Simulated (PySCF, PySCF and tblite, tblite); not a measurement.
# C₅H₁₁N: conformers and averaged spectra, part 3 of 4

PySCF and tblite. Atoms count from 0. Earlier steps stand in the parts before.

### Step 16. Single-point energy, conformer 1: PBE0/def2-TZVP in chloroform

The job: settings as JSON, then the geometry in Å.

```
{"job": {"xc": "PBE0", "basis": "def2-TZVP", "solvent": "chloroform", "kind": "sp"}, "charge": 0, "multiplicity": 1}
C      0.286651    -1.313668    -0.097056
C     -1.126178    -0.817897     0.198195
C     -1.335377     0.583342    -0.376975
N     -0.333070     1.546438     0.038091
C      1.018017     1.085910    -0.221386
C      1.325999    -0.294226     0.360490
H      0.464518    -2.293493     0.375379
H      0.392319    -1.470925    -1.186493
H     -1.879877    -1.515459    -0.204672
H     -1.282618    -0.784305     1.292416
H     -2.333191     0.970489    -0.113619
H     -1.309586     0.525036    -1.481609
H     -0.440768     1.743831     1.031528
H      1.730225     1.838274     0.154889
H      1.157715     1.051818    -1.318481
H      1.315723    -0.229185     1.464407
H      2.342501    -0.613949     0.074986
```

What it wrote:

```text
coarse grid: 13312 points
cycle   1  E = -251.6648926873  dE =  5.729e-01  |g| = 4.017e-01  |ddm| = 2.807e+00
cycle   2  E = -251.6518683982  dE =  1.302e-02  |g| = 4.784e-01  |ddm| = 1.187e+00
cycle   3  E = -251.7077519023  dE = -5.588e-02  |g| = 5.163e-02  |ddm| = 7.202e-01
cycle   4  E = -251.7082580898  dE = -5.062e-04  |g| = 1.563e-02  |ddm| = 6.583e-02
cycle   5  E = -251.7082981773  dE = -4.009e-05  |g| = 8.123e-03  |ddm| = 2.160e-02
cycle   6  E = -251.7083122133  dE = -1.404e-05  |g| = 7.167e-04  |ddm| = 7.372e-03
cycle   7  E = -251.7083123107  dE = -9.738e-08  |g| = 3.300e-04  |ddm| = 8.949e-04
final grid: 126128 points
cycle   8  E = -251.6932147335  dE = -8.243e-05  |g| = 8.291e-03  |ddm| = 9.605e-02
cycle   9  E = -251.6932055726  dE =  9.161e-06  |g| = 1.028e-02  |ddm| = 2.040e-02
cycle  10  E = -251.6932316181  dE = -2.605e-05  |g| = 6.296e-04  |ddm| = 1.210e-02
cycle  11  E = -251.6932316969  dE = -7.882e-08  |g| = 1.901e-04  |ddm| = 7.177e-04
cycle  12  E = -251.6932317024  dE = -5.540e-09  |g| = 1.005e-04  |ddm| = 2.637e-04
cycle  13  E = -251.6932317045  dE = -2.067e-09  |g| = 5.217e-06  |ddm| = 1.067e-04
cycle  14  E = -251.6932317045  dE = -6.594e-12  |g| = 2.069e-06  |ddm| = 1.133e-05
converged SCF energy = -251.6932317045
```

It took 11 s on 1 thread of AMD EPYC 9R45, shared host; peak memory 0.94 GiB.

Key values: HOMO -6.19 eV, LUMO 1.30 eV; dipole 1.42 D.

### Step 17. Shieldings, conformer 2: PBE0/pcSseg-1 in chloroform

The job: settings as JSON, then the geometry in Å.

```
{"job": {"xc": "PBE0", "basis": "pcSseg-1", "solvent": "chloroform", "kind": "nmr", "pop": false}, "charge": 0, "multiplicity": 1}
C     -0.057827     1.334604    -0.350690
C     -1.292232     0.598051     0.160100
C     -1.159972    -0.900052    -0.078343
N      0.054674    -1.389892     0.538504
C      1.246991    -0.777471    -0.008201
C      1.212606     0.725496     0.233953
H     -0.021322     1.257042    -1.453017
H     -0.119460     2.409716    -0.115924
H     -1.401136     0.770308     1.244407
H     -2.205285     0.978995    -0.325582
H     -1.186570    -1.086339    -1.178750
H     -2.022136    -1.431966     0.355220
H      0.108037    -2.401896     0.472772
H      1.355992    -0.956271    -1.104770
H      2.132023    -1.220881     0.475898
H      2.109421     1.198626    -0.197913
H      1.239198     0.903961     1.322427
```

What it wrote:

```text
coarse grid: 13312 points
cycle   1  E = -251.4973718594  dE =  6.053e-01  |g| = 3.835e-01  |ddm| = 3.505e+00
cycle   2  E = -251.4848661788  dE =  1.251e-02  |g| = 4.623e-01  |ddm| = 7.868e-01
cycle   3  E = -251.5370252287  dE = -5.216e-02  |g| = 4.247e-02  |ddm| = 4.385e-01
cycle   4  E = -251.5373379820  dE = -3.128e-04  |g| = 1.374e-02  |ddm| = 4.030e-02
cycle   5  E = -251.5373690819  dE = -3.110e-05  |g| = 6.986e-03  |ddm| = 1.654e-02
cycle   6  E = -251.5373793347  dE = -1.025e-05  |g| = 5.027e-04  |ddm| = 5.681e-03
cycle   7  E = -251.5373793857  dE = -5.101e-08  |g| = 2.140e-04  |ddm| = 6.086e-04
final grid: 126128 points
cycle   8  E = -251.5722830658  dE = -3.924e-05  |g| = 7.963e-03  |ddm| = 3.030e-02
cycle   9  E = -251.5722741853  dE =  8.880e-06  |g| = 1.012e-02  |ddm| = 1.603e-02
cycle  10  E = -251.5722994264  dE = -2.524e-05  |g| = 5.088e-04  |ddm| = 8.713e-03
cycle  11  E = -251.5722994728  dE = -4.636e-08  |g| = 1.973e-04  |ddm| = 5.568e-04
cycle  12  E = -251.5722994799  dE = -7.177e-09  |g| = 5.663e-05  |ddm| = 1.809e-04
cycle  13  E = -251.5722994806  dE = -6.661e-10  |g| = 3.338e-06  |ddm| = 5.506e-05
converged SCF energy = -251.5722994806

GIAO shielding tensors (ppm)
atom      isotropic    diamagn.    paramagn.     s11        s22        s33       span
  0 C      157.055     246.298     -89.243    151.474    157.525    162.165     10.691
  1 C      155.704     245.907     -90.203    147.933    157.058    162.120     14.187
  2 C      135.436     244.895    -109.460    116.467    135.566    154.274     37.808
  3 N      211.274     319.082    -107.807    192.517    198.081    243.224     50.707
  4 C      135.431     244.904    -109.473    116.469    135.588    154.236     37.766
  5 C      155.693     245.909     -90.216    147.889    157.055    162.133     14.244
  6 H       30.184      30.265      -0.081     26.790     28.119     35.643      8.853
  7 H       29.662      29.215       0.447     25.115     27.312     36.559     11.444
  8 H       29.901      29.722       0.179     26.276     27.767     35.659      9.382
  9 H       29.908      29.143       0.765     25.526     27.470     36.727     11.201
 10 H       28.810      29.798      -0.988     24.194     27.754     34.483     10.289
 11 H       28.389      28.735      -0.346     24.076     26.682     34.409     10.334
 12 H       30.493      31.178      -0.685     21.595     28.604     41.278     19.683
 13 H       28.812      29.801      -0.990     24.199     27.753     34.483     10.284
 14 H       28.389      28.737      -0.349     24.074     26.682     34.409     10.335
 15 H       29.908      29.145       0.763     25.526     27.470     36.727     11.201
 16 H       29.900      29.722       0.178     26.281     27.764     35.656      9.375
```

It took 10 s on 1 thread of AMD EPYC 9R45, shared host; peak memory 0.97 GiB.

Key values: HOMO -6.33 eV, LUMO 1.56 eV; dipole 1.06 D.

### Step 18. Single-point energy, conformer 2: PBE0/def2-TZVP in chloroform

Changed since step 17:

```diff
@@ -1,2 +1,2 @@
-{"job": {"xc": "PBE0", "basis": "pcSseg-1", "solvent": "chloroform", "kind": "nmr", "pop": false}, "charge": 0, "multiplicity": 1}
+{"job": {"xc": "PBE0", "basis": "def2-TZVP", "solvent": "chloroform", "kind": "sp"}, "charge": 0, "multiplicity": 1}
 C     -0.057827     1.334604    -0.350690
```

What it wrote:

```text
coarse grid: 13312 points
cycle   1  E = -251.6650959451  dE =  5.927e-01  |g| = 4.079e-01  |ddm| = 2.812e+00
cycle   2  E = -251.6445342944  dE =  2.056e-02  |g| = 5.154e-01  |ddm| = 9.749e-01
cycle   3  E = -251.7090352523  dE = -6.450e-02  |g| = 4.875e-02  |ddm| = 5.896e-01
cycle   4  E = -251.7094440377  dE = -4.088e-04  |g| = 1.995e-02  |ddm| = 5.258e-02
cycle   5  E = -251.7095168688  dE = -7.283e-05  |g| = 8.047e-03  |ddm| = 2.423e-02
cycle   6  E = -251.7095304356  dE = -1.357e-05  |g| = 7.069e-04  |ddm| = 6.546e-03
cycle   7  E = -251.7095305345  dE = -9.896e-08  |g| = 3.266e-04  |ddm| = 7.810e-04
final grid: 126128 points
cycle   8  E = -251.6939107272  dE = -8.674e-05  |g| = 8.116e-03  |ddm| = 9.298e-02
cycle   9  E = -251.6939010929  dE =  9.634e-06  |g| = 1.027e-02  |ddm| = 1.944e-02
cycle  10  E = -251.6939267933  dE = -2.570e-05  |g| = 7.662e-04  |ddm| = 9.711e-03
cycle  11  E = -251.6939269045  dE = -1.112e-07  |g| = 2.680e-04  |ddm| = 9.744e-04
cycle  12  E = -251.6939269171  dE = -1.267e-08  |g| = 9.783e-05  |ddm| = 3.128e-04
cycle  13  E = -251.6939269191  dE = -2.004e-09  |g| = 4.694e-06  |ddm| = 1.100e-04
cycle  14  E = -251.6939269191  dE = -5.286e-12  |g| = 1.817e-06  |ddm| = 1.483e-05
converged SCF energy = -251.6939269191
```

It took 11 s on 1 thread of AMD EPYC 9R45, shared host; peak memory 0.93 GiB.

Key values: HOMO -6.35 eV, LUMO 1.27 eV; dipole 1.03 D.

### Step 19. The ensemble: properties at PBE0/pcSseg-1 in chloroform

The job: settings as JSON, then the geometry in Å.

```
{"job": {"study": "conf", "smiles": "C1CCNCC1", "search": {"seed": 7455, "n_embed": 90, "ff_keep": 14, "window": 4.0, "nmax": 5, "temps": [180, 230, 298.15, 330, 400], "t_ref": 298.15, "order": 0.0005, "geom": true}, "level": {"nmr": {"xc": "PBE0", "basis": "pcSseg-1", "solvent": "chloroform"}, "sp": {"xc": "PBE0", "basis": "def2-TZVP", "solvent": "chloroform"}}, "kind": "conf"}, "charge": 0, "multiplicity": 1}
C     -0.057827     1.334604    -0.350690
C     -1.292232     0.598051     0.160100
C     -1.159972    -0.900052    -0.078343
N      0.054674    -1.389892     0.538504
C      1.246991    -0.777471    -0.008201
C      1.212606     0.725496     0.233953
H     -0.021322     1.257042    -1.453017
H     -0.119460     2.409716    -0.115924
H     -1.401136     0.770308     1.244407
H     -2.205285     0.978995    -0.325582
H     -1.186570    -1.086339    -1.178750
H     -2.022136    -1.431966     0.355220
H      0.108037    -2.401896     0.472772
H      1.355992    -0.956271    -1.104770
H      2.132023    -1.220881     0.475898
H      2.109421     1.198626    -0.197913
H      1.239198     0.903961     1.322427
```

What it wrote:

```text
conformer  sym    E(xTB)   E(DFT)   G(298.15 K)  weight  dipole/D
    1     Cs      0.000    0.369    0.651   0.2500    1.417
    2     Cs      1.283    0.000    0.000   0.7500    1.028

mean shielding (ppm) by class
class atoms           180 K      230 K   298.15 K      330 K      400 K
  0 C  0            157.097    157.112    157.128    157.133    157.143
  1 C  1,5           155.49    155.414    155.337    155.309    155.261
  2 C  2,4          135.476    135.492    135.508    135.513    135.523
  3 N  3            211.864    212.079    212.296    212.375    212.511
  4 H  6,7           29.893     29.882     29.871     29.867      29.86
  5 H  8,9,15        29.925     29.933      29.94     29.943     29.948
  6 H  10,11,13      28.597     28.596     28.596     28.595     28.595
  7 H  12            30.587     30.621     30.656     30.668      30.69
```

Run time: 42 s. Hardware: 1 thread of AMD EPYC 9R45, shared host. This counts the runs that the step sums up.

Against the first level, at 298 K (shifts, ppm; largest changes first):

| atoms | PBE0/pcSseg-1 | PBE0/pcSseg-1 in chloroform | change |
| --- | --- | --- | --- |
| N3 | 56.8 | 55.5 | -1.3 |
| C1, C5 | 29.1 | 29.8 | +0.7 |
| C0 | 27.7 | 28.0 | +0.4 |
| C2, C4 | 49.3 | 49.7 | +0.3 |
| H12 | 0.30 | 0.59 | +0.29 |
| H6, H7 | 1.35 | 1.38 | +0.03 |
| H8, H9, H15, H16 | 1.33 | 1.31 | -0.02 |
| H10, H11, H13, H14 | 2.64 | 2.65 | +0.01 |

Weights: from PBE0/def2-TZVP energies 1: 16 %, 2: 84 %; from PBE0/def2-TZVP in chloroform energies 1: 25 %, 2: 75 % (with a dispersion term where the level has one and the same thermal terms, so they don't follow from the SCF energies alone). Times: 45 s and 42 s.

### Step 20. Shieldings, conformer 1: PBE0/pcSseg-1 in acetone

The job: settings as JSON, then the geometry in Å.

```
{"job": {"xc": "PBE0", "basis": "pcSseg-1", "solvent": "acetone", "kind": "nmr", "pop": false}, "charge": 0, "multiplicity": 1}
C      0.286651    -1.313668    -0.097056
C     -1.126178    -0.817897     0.198195
C     -1.335377     0.583342    -0.376975
N     -0.333070     1.546438     0.038091
C      1.018017     1.085910    -0.221386
C      1.325999    -0.294226     0.360490
H      0.464518    -2.293493     0.375379
H      0.392319    -1.470925    -1.186493
H     -1.879877    -1.515459    -0.204672
H     -1.282618    -0.784305     1.292416
H     -2.333191     0.970489    -0.113619
H     -1.309586     0.525036    -1.481609
H     -0.440768     1.743831     1.031528
H      1.730225     1.838274     0.154889
H      1.157715     1.051818    -1.318481
H      1.315723    -0.229185     1.464407
H      2.342501    -0.613949     0.074986
```

What it wrote:

```text
coarse grid: 13312 points
cycle   1  E = -251.4993870796  dE =  5.837e-01  |g| = 3.760e-01  |ddm| = 3.480e+00
cycle   2  E = -251.4936401246  dE =  5.747e-03  |g| = 4.229e-01  |ddm| = 7.497e-01
cycle   3  E = -251.5376529736  dE = -4.401e-02  |g| = 4.422e-02  |ddm| = 4.009e-01
cycle   4  E = -251.5380171045  dE = -3.641e-04  |g| = 9.779e-03  |ddm| = 4.021e-02
cycle   5  E = -251.5380294209  dE = -1.232e-05  |g| = 6.569e-03  |ddm| = 1.366e-02
cycle   6  E = -251.5380385913  dE = -9.170e-06  |g| = 4.690e-04  |ddm| = 5.155e-03
final grid: 126128 points
cycle   7  E = -251.5730512172  dE = -3.393e-05  |g| = 8.670e-03  |ddm| = 2.549e-02
cycle   8  E = -251.5730420595  dE =  9.158e-06  |g| = 1.072e-02  |ddm| = 1.666e-02
cycle   9  E = -251.5730707468  dE = -2.869e-05  |g| = 3.404e-04  |ddm| = 9.036e-03
cycle  10  E = -251.5730707691  dE = -2.229e-08  |g| = 1.050e-04  |ddm| = 3.267e-04
cycle  11  E = -251.5730707708  dE = -1.651e-09  |g| = 5.721e-05  |ddm| = 1.149e-04
cycle  12  E = -251.5730707714  dE = -6.489e-10  |g| = 5.019e-06  |ddm| = 4.644e-05
converged SCF energy = -251.5730707714

GIAO shielding tensors (ppm)
atom      isotropic    diamagn.    paramagn.     s11        s22        s33       span
  0 C      157.482     246.461     -88.979    152.158    158.047    162.239     10.081
  1 C      154.566     247.776     -93.210    142.700    156.196    164.801     22.102
  2 C      135.881     244.175    -108.294    121.040    131.670    154.935     33.895
  3 N      216.876     321.219    -104.343    189.484    200.818    260.327     70.844
  4 C      135.873     244.180    -108.308    121.034    131.647    154.937     33.903
  5 C      154.566     247.773     -93.207    142.702    156.197    164.799     22.097
  6 H       29.559      29.599      -0.040     24.914     27.301     36.461     11.546
  7 H       29.852      30.444      -0.592     26.516     27.937     35.103      8.587
  8 H       29.960      29.673       0.287     25.948     27.434     36.498     10.550
  9 H       30.090      30.691      -0.602     26.737     28.208     35.324      8.587
 10 H       28.380      28.685      -0.304     23.386     27.242     34.513     11.127
 11 H       28.777      29.529      -0.752     24.146     28.057     34.127      9.980
 12 H       31.011      32.916      -1.905     24.050     29.210     39.772     15.722
 13 H       28.381      28.687      -0.306     23.388     27.241     34.513     11.124
 14 H       28.777      29.531      -0.754     24.150     28.055     34.127      9.977
 15 H       30.089      30.691      -0.602     26.736     28.208     35.323      8.587
 16 H       29.959      29.673       0.286     25.945     27.434     36.498     10.553
```

Run time: 9.9 s. Hardware: 1 thread of AMD EPYC 9R45, shared host; peak memory 0.95 GiB.

Key values: HOMO -6.22 eV, LUMO 1.61 eV; dipole 1.50 D.

### Step 21. Single-point energy, conformer 1: PBE0/def2-TZVP in acetone

Changed since step 20:

```diff
@@ -1,2 +1,2 @@
-{"job": {"xc": "PBE0", "basis": "pcSseg-1", "solvent": "acetone", "kind": "nmr", "pop": false}, "charge": 0, "multiplicity": 1}
+{"job": {"xc": "PBE0", "basis": "def2-TZVP", "solvent": "acetone", "kind": "sp"}, "charge": 0, "multiplicity": 1}
 C      0.286651    -1.313668    -0.097056
```

What it wrote:

```text
coarse grid: 13312 points
cycle   1  E = -251.6668156573  dE =  5.711e-01  |g| = 3.992e-01  |ddm| = 2.807e+00
cycle   2  E = -251.6548170360  dE =  1.200e-02  |g| = 4.716e-01  |ddm| = 1.182e+00
cycle   3  E = -251.7091684880  dE = -5.435e-02  |g| = 4.975e-02  |ddm| = 7.016e-01
cycle   4  E = -251.7096340993  dE = -4.656e-04  |g| = 1.565e-02  |ddm| = 6.525e-02
cycle   5  E = -251.7096742032  dE = -4.010e-05  |g| = 8.070e-03  |ddm| = 2.084e-02
cycle   6  E = -251.7096880060  dE = -1.380e-05  |g| = 6.902e-04  |ddm| = 7.627e-03
cycle   7  E = -251.7096880991  dE = -9.310e-08  |g| = 3.269e-04  |ddm| = 1.125e-03
final grid: 126128 points
cycle   8  E = -251.6945848266  dE = -8.245e-05  |g| = 8.265e-03  |ddm| = 9.575e-02
cycle   9  E = -251.6945762018  dE =  8.625e-06  |g| = 1.015e-02  |ddm| = 2.028e-02
cycle  10  E = -251.6946016264  dE = -2.542e-05  |g| = 6.109e-04  |ddm| = 1.194e-02
cycle  11  E = -251.6946016994  dE = -7.300e-08  |g| = 1.957e-04  |ddm| = 7.097e-04
cycle  12  E = -251.6946017055  dE = -6.049e-09  |g| = 9.790e-05  |ddm| = 2.732e-04
cycle  13  E = -251.6946017074  dE = -1.962e-09  |g| = 5.076e-06  |ddm| = 1.065e-04
cycle  14  E = -251.6946017074  dE = -5.059e-12  |g| = 2.159e-06  |ddm| = 1.257e-05
converged SCF energy = -251.6946017074
```

It took 11 s on 1 thread of AMD EPYC 9R45, shared host; peak memory 0.93 GiB.

Key values: HOMO -6.22 eV, LUMO 1.35 eV; dipole 1.54 D.

### Step 22. Shieldings, conformer 2: PBE0/pcSseg-1 in acetone

The job: settings as JSON, then the geometry in Å.

```
{"job": {"xc": "PBE0", "basis": "pcSseg-1", "solvent": "acetone", "kind": "nmr", "pop": false}, "charge": 0, "multiplicity": 1}
C     -0.057827     1.334604    -0.350690
C     -1.292232     0.598051     0.160100
C     -1.159972    -0.900052    -0.078343
N      0.054674    -1.389892     0.538504
C      1.246991    -0.777471    -0.008201
C      1.212606     0.725496     0.233953
H     -0.021322     1.257042    -1.453017
H     -0.119460     2.409716    -0.115924
H     -1.401136     0.770308     1.244407
H     -2.205285     0.978995    -0.325582
H     -1.186570    -1.086339    -1.178750
H     -2.022136    -1.431966     0.355220
H      0.108037    -2.401896     0.472772
H      1.355992    -0.956271    -1.104770
H      2.132023    -1.220881     0.475898
H      2.109421     1.198626    -0.197913
H      1.239198     0.903961     1.322427
```

What it wrote:

```text
coarse grid: 13312 points
cycle   1  E = -251.4992859196  dE =  6.034e-01  |g| = 3.798e-01  |ddm| = 3.505e+00
cycle   2  E = -251.4883276955  dE =  1.096e-02  |g| = 4.518e-01  |ddm| = 7.644e-01
cycle   3  E = -251.5382008129  dE = -4.987e-02  |g| = 4.155e-02  |ddm| = 4.231e-01
cycle   4  E = -251.5385005005  dE = -2.997e-04  |g| = 1.339e-02  |ddm| = 3.847e-02
cycle   5  E = -251.5385297660  dE = -2.927e-05  |g| = 6.888e-03  |ddm| = 1.594e-02
cycle   6  E = -251.5385397172  dE = -9.951e-06  |g| = 4.689e-04  |ddm| = 5.497e-03
final grid: 126128 points
cycle   7  E = -251.5734363360  dE = -3.878e-05  |g| = 8.197e-03  |ddm| = 3.013e-02
cycle   8  E = -251.5734273827  dE =  8.953e-06  |g| = 1.031e-02  |ddm| = 1.630e-02
cycle   9  E = -251.5734537420  dE = -2.636e-05  |g| = 4.740e-04  |ddm| = 8.775e-03
cycle  10  E = -251.5734537811  dE = -3.912e-08  |g| = 1.982e-04  |ddm| = 5.123e-04
cycle  11  E = -251.5734537883  dE = -7.240e-09  |g| = 5.409e-05  |ddm| = 1.743e-04
cycle  12  E = -251.5734537889  dE = -6.011e-10  |g| = 5.097e-06  |ddm| = 5.312e-05
converged SCF energy = -251.5734537889

GIAO shielding tensors (ppm)
atom      isotropic    diamagn.    paramagn.     s11        s22        s33       span
  0 C      157.205     246.345     -89.140    151.658    157.668    162.287     10.629
  1 C      155.658     246.016     -90.358    147.833    156.923    162.218     14.385
  2 C      135.605     244.852    -109.246    116.738    135.648    154.430     37.692
  3 N      212.241     319.461    -107.221    194.488    198.848    243.385     48.897
  4 C      135.601     244.860    -109.259    116.741    135.671    154.392     37.651
  5 C      155.647     246.019     -90.372    147.788    156.920    162.232     14.444
  6 H       30.160      30.250      -0.090     26.759     28.077     35.643      8.884
  7 H       29.658      29.214       0.444     25.103     27.303     36.568     11.465
  8 H       29.955      29.791       0.164     26.328     27.835     35.702      9.374
  9 H       29.868      29.124       0.744     25.489     27.418     36.697     11.208
 10 H       28.788      29.764      -0.976     24.183     27.702     34.480     10.297
 11 H       28.382      28.732      -0.350     24.046     26.666     34.434     10.388
 12 H       30.359      31.133      -0.775     21.486     28.342     41.247     19.761
 13 H       28.790      29.767      -0.977     24.188     27.702     34.480     10.292
 14 H       28.382      28.735      -0.353     24.045     26.667     34.434     10.389
 15 H       29.868      29.126       0.742     25.488     27.418     36.697     11.209
 16 H       29.955      29.792       0.163     26.333     27.832     35.700      9.367
```

Wall time 9.8 s (1 thread of AMD EPYC 9R45, shared host); peak memory 0.97 GiB.

Key values: HOMO -6.36 eV, LUMO 1.59 eV; dipole 1.18 D.

### Step 23. Single-point energy, conformer 2: PBE0/def2-TZVP in acetone

Changed since step 22:

```diff
@@ -1,2 +1,2 @@
-{"job": {"xc": "PBE0", "basis": "pcSseg-1", "solvent": "acetone", "kind": "nmr", "pop": false}, "charge": 0, "multiplicity": 1}
+{"job": {"xc": "PBE0", "basis": "def2-TZVP", "solvent": "acetone", "kind": "sp"}, "charge": 0, "multiplicity": 1}
 C     -0.057827     1.334604    -0.350690
```

What it wrote:

```text
coarse grid: 13312 points
cycle   1  E = -251.6671231168  dE =  5.908e-01  |g| = 4.039e-01  |ddm| = 2.812e+00
cycle   2  E = -251.6487056404  dE =  1.842e-02  |g| = 5.033e-01  |ddm| = 9.473e-01
cycle   3  E = -251.7102579868  dE = -6.155e-02  |g| = 4.773e-02  |ddm| = 5.678e-01
cycle   4  E = -251.7106490522  dE = -3.911e-04  |g| = 1.969e-02  |ddm| = 5.125e-02
cycle   5  E = -251.7107198243  dE = -7.077e-05  |g| = 7.883e-03  |ddm| = 2.339e-02
cycle   6  E = -251.7107328567  dE = -1.303e-05  |g| = 6.813e-04  |ddm| = 6.381e-03
cycle   7  E = -251.7107329508  dE = -9.407e-08  |g| = 3.192e-04  |ddm| = 8.578e-04
final grid: 126128 points
cycle   8  E = -251.6951067879  dE = -8.697e-05  |g| = 8.084e-03  |ddm| = 9.291e-02
cycle   9  E = -251.6950977583  dE =  9.030e-06  |g| = 1.012e-02  |ddm| = 1.932e-02
cycle  10  E = -251.6951227525  dE = -2.499e-05  |g| = 7.391e-04  |ddm| = 9.470e-03
cycle  11  E = -251.6951228545  dE = -1.020e-07  |g| = 2.702e-04  |ddm| = 9.563e-04
cycle  12  E = -251.6951228675  dE = -1.301e-08  |g| = 9.500e-05  |ddm| = 3.169e-04
cycle  13  E = -251.6951228694  dE = -1.886e-09  |g| = 4.495e-06  |ddm| = 1.144e-04
cycle  14  E = -251.6951228694  dE = -5.343e-12  |g| = 1.886e-06  |ddm| = 1.617e-05
converged SCF energy = -251.6951228694
```

It took 11 s on 1 thread of AMD EPYC 9R45, shared host; peak memory 0.96 GiB.

Key values: HOMO -6.38 eV, LUMO 1.31 eV; dipole 1.16 D.

(Continued in part 4 of 4.)
